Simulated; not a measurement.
A nudged elastic band was laid between two geometries of CH₅N (7 atoms, charge 0, multiplicity 1).

Theory: RKS CAM-B3LYP-D4/def2-mTZVP.

| Item | Value |
| --- | --- |
| movable images | 7 |
| climbing image | yes |
| spring | 5.0 eV/Å² |
| optimiser | quadratic models (default) |
| start path | through a guess of the saddle point |
| force threshold | 0.05 eV/Å |
| iteration limit | 60 |
| end points | relaxed |

Initial state:

```xyz
7
Properties=species:S:1:pos:R:3
C -0.477 -0.139 -0.283
N 0.803 0.391 0.173
H -0.986 -0.805 0.426
H -0.329 -0.690 -1.212
H -1.151 0.687 -0.507
H 1.452 -0.362 0.372
H 0.687 0.918 1.031
```

Final state:

```xyz
7
Properties=species:S:1:pos:R:3
C -0.866 -0.442 -0.144
N 0.584 0.092 -0.058
H -1.143 -0.619 0.901
H 0.894 0.292 -1.005
H -1.445 0.423 -0.484
H 1.171 -0.668 0.272
H 0.804 0.922 0.518
```

(1) What changes between the two ends?

(2) What energy profile does the band end with?

(3) What is the geometry of the highest image?

## Answers

(1) Bonds broken: C1–H4. Bonds formed: N2–H4.

(2) The run converged. The highest image is number 5 of 0 to 8, 3.81 eV above the first end and 0.91 eV above the last; the last end lies 2.90 eV above the first. Neighbouring images differ by up to 1.8 eV, so the band resolves the path poorly. A vibrational analysis at the climbing image gives one clearly imaginary mode, 1572i cm⁻¹: a first-order saddle point. The orbitals stay closed-shell, which can raise the energy where a bond breaks towards radicals; this wasn't checked here.

```
image  path coordinate (Å)  energy (eV)  C1–H4 (Å)  N2–H4 (Å)
    0                 0.00         0.00       1.09       2.09
    1                 0.36         0.02       1.09       2.09
    2                 0.72         0.17       1.08       2.01
    3                 1.08         1.00       1.08       1.76
    4                 1.44         2.78       1.17       1.43
    5                 1.80         3.81       1.43       1.12
    6                 2.21         3.30       1.82       1.01
    7                 2.61         2.94       2.07       1.01
    8                 3.01         2.90       2.09       1.02
```

(3) 
```xyz
7
Properties=species:S:1:pos:R:3
C -0.806 -0.279 -0.281
N 0.725 0.161 0.060
H -1.140 -0.950 0.506
H 0.425 -0.123 -0.984
H -1.363 0.654 -0.243
H 1.255 -0.559 0.531
H 0.904 1.096 0.412
```

The run took 57 s on 1 thread of Intel(R) Xeon(R) Platinum 8488C (Sapphire Rapids), with other jobs on the host, peak memory 0.12 GiB.
